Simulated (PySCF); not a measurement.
Level of theory: B3LYP-D3(BJ)/def2-TZVP run with PySCF. Isolated molecules, 0 K electronic values unless said otherwise. One relaxed conformer stands for a flexible species; it need not be the lowest. B3LYP has the VWN-RPA correlation part, as in Gaussian. Delta-SCF ions had no search for a lower state. Excitations are Tamm–Dancoff values on a coarser integration grid. The basis has no diffuse functions, so Rydberg states are missing or too high.

Reference species (SMILES): `CCCN` (C–C–C–N torsion -63°, C–C–N–H torsion 62°) (neutral, multiplicity 1).

| Item | Value |
|---|---|
| vertical ionisation energy (Delta-SCF) | 9.21 eV |
| T1 excitation (TDA) | 5.82 eV |

Changed species: `CN(C)C`.

Q: Give the shifts of the vertical ionisation energy (Delta-SCF) and T1 excitation (TDA).

A: the vertical ionisation energy (Delta-SCF) decreases by 0.87 eV, to 8.34 eV; the T1 excitation (TDA) decreases by 0.21 eV, to 5.61 eV.
